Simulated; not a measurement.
The input, for the program:

```yaml
crystal:
  periodic: [false, false, false]
  atoms:
    - {symbol: Si, position_ang: [-0.047097, 0.047175, 0.046806]}
    - {symbol: H, position_ang: [0.808753, 0.905920, 0.903636]}
    - {symbol: H, position_ang: [-0.906648, -0.807249, 0.904251]}
    - {symbol: H, position_ang: [-0.901826, 0.902710, -0.814344]}
    - {symbol: H, position_ang: [2.312033, -2.315870, -2.297747]}
basis:
  gaussian: {orbitals: pcseg-2}
correlation: {active_space: {ras: {orbitals: [4, 0, 81], electrons: 8, max_holes: 2, max_particles: 2}, fixed_orbitals: true}}
accuracy: high
```

```sh
$ dft run in.yaml --threads 1 --pin off --events-out ev --progress --plain --max-ram 2393MiB
```

Log:

```
1430 factors; integrals over basis functions are off by at most 1.6e-8 eV
mean field evaluation 1: about -7917.2962 eV, gradient 1.5e1 eV
mean field evaluation 2: about -7917.2922 eV, gradient 1.5e1 eV
mean field evaluation 4: about -7918.7406 eV, gradient 3.1e0 eV
mean field evaluation 8: about -7918.7930 eV, gradient 1.6e-1 eV
mean field evaluation 16: about -7918.7932 eV, gradient 1.4e-7 eV
mean field evaluation 32: about -7917.2212 eV, gradient 1.7e-1 eV
mean field -7918.79318892 eV, -291.0102821419 hartree, gradient 2.1e-8 eV, S^2 0.000000; 2 other end points of the search recorded, 0 dependent functions left out
reference -7918.79318892 eV, -291.0102821419 hartree; 9, 9 occupied and 81, 81 virtual orbitals, 1430 factors
state -7924.48004115 eV, -291.2192701069 hartree
Total energy: -7924.48004115 eV, -291.2192701069 hartree
```

Natural occupations: 1.9760 1.9703 1.9703 1.5846 0.4090 0.0139 0.0125 0.0125 0.0063 0.0063 0.0058 0.0052 0.0052 0.0037 0.0028 0.0023 0.0023 0.0023 0.0011 0.0011 0.0007 0.0005 0.0005 0.0005.

Ran on 1 thread of Arm Neoverse V1, shared host: 6.5 s wall, 0.38 GiB peak host memory.
